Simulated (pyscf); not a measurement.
H₃C–CH₂–O–SiH•–OH + hydrogen (H₂) → H₃C–CH₂–O–SiH₂• + water (H₂O), a four-centre exchange (doublet surface; O–Si, H–H broken, H–Si, H–O formed). Optimised with ωB97X-D3(BJ)/def2-SVP in PySCF. Energies in kcal/mol from the separated reactants.

Small-basis levels: PySCF, no dispersion term, spherical d functions. Open shells are spin-unrestricted. 

Problem. Quick B3LYP/6-31G* single points give ΔE‡ = 54.2 kcal/mol and ΔE = +21.6 kcal/mol. What does ωB97M-D3(BJ)/def2-TZVP give, and how far is the quick result from it?

Solution. ωB97M-D3(BJ)/def2-TZVP gives ΔE‡ = 51.2 kcal/mol and ΔE = +19.5 kcal/mol. B3LYP/6-31G* lies 3.0 kcal/mol over it in the barrier and 2.1 kcal/mol over it in the reaction energy, so on this step it holds to within 3.0 kcal/mol. ωB97M-D3(BJ)/def2-TZVP has limits of its own. At the saddle there is also a short H–Si contact that neither side keeps. The same reactants have a lower exit, to •H₂C–CH₃ + O=SiH–OH + H₂ (no saddle counted: cutting one bond, which may have a small barrier of its own, costs +26.4 kcal/mol at ωB97M-D3(BJ)/def2-TZVP, against +51.2 kcal/mol here). H₃C–CH₂–O–SiH•–OH lies 12.4 kcal/mol over its isomer H₃C–Si(CH₃)(O•)–OH (electronic energy, ωB97M-D3(BJ)/def2-TZVP). H₃C–CH₂–O–SiH₂• lies 30.5 kcal/mol over its isomer H₃C–Si•(CH₃)–OH (electronic energy, ωB97M-D3(BJ)/def2-TZVP). One saddle was located; it need not be the lowest between these sides.
